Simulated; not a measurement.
Geometry optimisation, RKS B3LYP-D4/def2-SVP.

Input file:

```yaml
crystal:
  periodic: [false, false, false]
  atoms:
    - { symbol: C, position_ang: [-0.4581, 1.0133, -0.1504] }
    - { symbol: S, position_ang: [0.4759, 0.1964, 1.0824] }
    - { symbol: C, position_ang: [1.85548, 1.28096, 1.08329] }
    - { symbol: O, position_ang: [1.93944, 2.27543, 0.46303] }
    - { symbol: H, position_ang: [0.0418, 1.1187, -1.1246] }
    - { symbol: H, position_ang: [-0.7213, 2.0881, 0.1845] }
    - { symbol: H, position_ang: [-1.4293, 0.5434, -0.3217] }
    - { symbol: H, position_ang: [2.62141, 1.02311, 1.8798] }
basis:
  gaussian: { orbitals: def2-SVP }
hamiltonian:
  xc: b3lyp
  dispersion: d4
relax:
  f_tol: 0.015
  max_steps: 40
```

Run as:

```bash
$ dft run input.yaml --threads 1 --pin off --max-ram 2048MiB --backend cpu --events-out ev --progress --plain --runs-dir out
```

Where does it end, and by what steps?

The run converged. After 8 steps the energy has fallen by 0.222 eV; C1 moved furthest, 0.08 Å.

```csv
step,energy less start (eV),largest force component (eV/Å),accepted
0,0.0000,2.683,yes
1,0.1488,2.564,no
2,-0.1340,1.244,yes
3,-0.2011,0.625,yes
4,-0.2125,0.354,yes
5,-0.2214,0.023,yes
6,-0.2215,0.017,yes
7,-0.2214,0.070,no
8,-0.2215,0.001,yes
```

```xyz
8
Properties=species:S:1:pos:R:3
C -0.512 1.062 -0.184
S 0.493 0.205 1.069
C 1.873 1.318 1.136
O 1.993 2.324 0.488
H 0.020 1.090 -1.144
H -0.728 2.088 0.143
H -1.445 0.492 -0.286
H 2.632 0.960 1.873
```

Whether the end is a true minimum wasn't checked by a vibrational analysis.

The run took 24 s on 1 thread of Arm Neoverse V2 (shared host), peak memory 0.25 GiB.
